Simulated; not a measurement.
# C2H4O2S: the cost of one run

The runs use an electronic-structure code, Gaussian basis; the settings change from run to run.

## Step 1: The molecule

An earlier PBE0-D4 in a triple-zeta def2 set relaxation fixed the geometry.

SMILES `O=S1(=O)CC1`, 9 atoms, charge 0, spin multiplicity 1.

Atoms are counted from 1 here; the program's logs count them from 0.

Bond lengths: O1–S2 1.434 Å, S2–O3 1.434 Å, S2–C4 1.729 Å, S2–C5 1.729 Å, C4–C5 1.580 Å, C4–H6 1.083 Å, C4–H7 1.083 Å, C5–H8 1.083 Å, C5–H9 1.083 Å. Angles: O1–S2–O3 122.0°, O1–S2–C4 115.5°, O1–S2–C5 115.5°, O3–S2–C4 115.6°, O3–S2–C5 115.6°, C4–S2–C5 54.4°, S2–C4–C5 62.8°, S2–C4–H6 117.3°, S2–C4–H7 117.3°, C5–C4–H6 116.3°, C5–C4–H7 116.3°, H6–C4–H7 116.2°, S2–C5–C4 62.8°, S2–C5–H8 117.3°, S2–C5–H9 117.3°, C4–C5–H8 116.3°, C4–C5–H9 116.3°, H8–C5–H9 116.2°.

## Step 2: B2PLYP/def2-TZVP

Set apart from the defaults: a grid of angular degree 11, finite nuclei.

Input file in.yaml:

```yaml
crystal:
  periodic: [false, false, false]
  atoms:
    - {symbol: O, position_ang: [1.188970, -1.218134, 1.258831]}
    - {symbol: S, position_ang: [0.553253, -0.844771, 0.028717]}
    - {symbol: O, position_ang: [0.679208, -1.634360, -1.161827]}
    - {symbol: C, position_ang: [0.352072, 0.854679, -0.221112]}
    - {symbol: C, position_ang: [-0.930596, 0.028649, 0.191069]}
    - {symbol: H, position_ang: [0.756954, 1.519866, 0.532254]}
    - {symbol: H, position_ang: [0.383115, 1.214693, -1.242574]}
    - {symbol: H, position_ang: [-1.678415, -0.112866, -0.580101]}
    - {symbol: H, position_ang: [-1.304571, 0.192244, 1.194733]}
basis:
  gaussian: {orbitals: def2-TZVP, final_grid: {core_spheres: 5, valence_spheres: 4, degree: 11}, nuclear_model: gaussian}
hamiltonian: {xc: {name: B2PLYP}}
output: {forces: true}
```

Launch:

```sh
dft run in.yaml --threads 2 --pin off --events-out ev --progress --plain --max-ram 22528MiB --backend cpu
```

**Question.** How long does this run take on 2 threads of AMD EPYC 7R13, shared host, and how much memory does it need?

About 6.5 s, with a peak of 0.61 GiB.
